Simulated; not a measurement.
Input for the program: R-CCSD(T)/aug-cc-pVDZ on H2O (SMILES O) with ghost functions.

Input:
```yaml
crystal:
  periodic: [false, false, false]
  atoms:
    - {symbol: O, position_ang: [0.00035071, 0.48345160, -0.13920918]}
    - {symbol: H, position_ang: [0.20934145, -0.13535940, 0.57280373]}
    - {symbol: H, position_ang: [-0.43860270, -0.04081437, -0.81579487]}
basis:
  gaussian:
    orbitals: aug-cc-pVDZ
    ghost_atoms:
      - {symbol: C, position_ang: [-0.22192692, 0.59235488, 3.13726726]}
      - {symbol: F, position_ang: [0.23630447, -0.58220240, 2.52229317]}
      - {symbol: H, position_ang: [-0.52768085, 1.28668896, 2.35637456]}
      - {symbol: H, position_ang: [-1.06378971, 0.33262320, 3.77808689]}
      - {symbol: H, position_ang: [0.59466944, 1.00731806, 3.72679793]}
magnetization: {spin_polarized: false}
correlation: {method: ccsd_t, electrons: outside_noble_gas}
scf: {lower_state_search: off}
```

The head of its log:

```
WARN dft: RAYON_NUM_THREADS=1 ignored (pool sized by the plan → 1); use --threads N
Functional definition: HF
these checks for a lower state are left out or cut short: stability, starts, cluster_reference, orbital_swaps, neighbouring_geometries, increment
integrals: 0.16 GiB planned
886 factors; integrals over basis functions are off by at most 8.0e-4 eV
mean field: 0.16 GiB planned
mean field evaluation 1: about -2067.3160 eV, gradient 3.3e1 eV
mean field evaluation 2: about -2067.3154 eV, gradient 3.3e1 eV
mean field evaluation 4: about -2069.1772 eV, gradient 1.5e0 eV
mean field evaluation 8: about -2069.1850 eV, gradient 5.9e-4 eV
mean field -2069.18499629 eV, -76.0411460695 hartree, gradient 2.1e-6 eV, S^2 0.000000; 0 other end points of the search recorded, 0 dependent functions left out
1 core orbitals not correlated
reference -2069.18499629 eV, -76.0411460695 hartree; 4, 4 occupied and 109, 109 virtual orbitals, 886 factors
```

Predict the final total energy.

-76.2745 hartree (reference determinant -76.0411, T1 diagnostic 0.012).
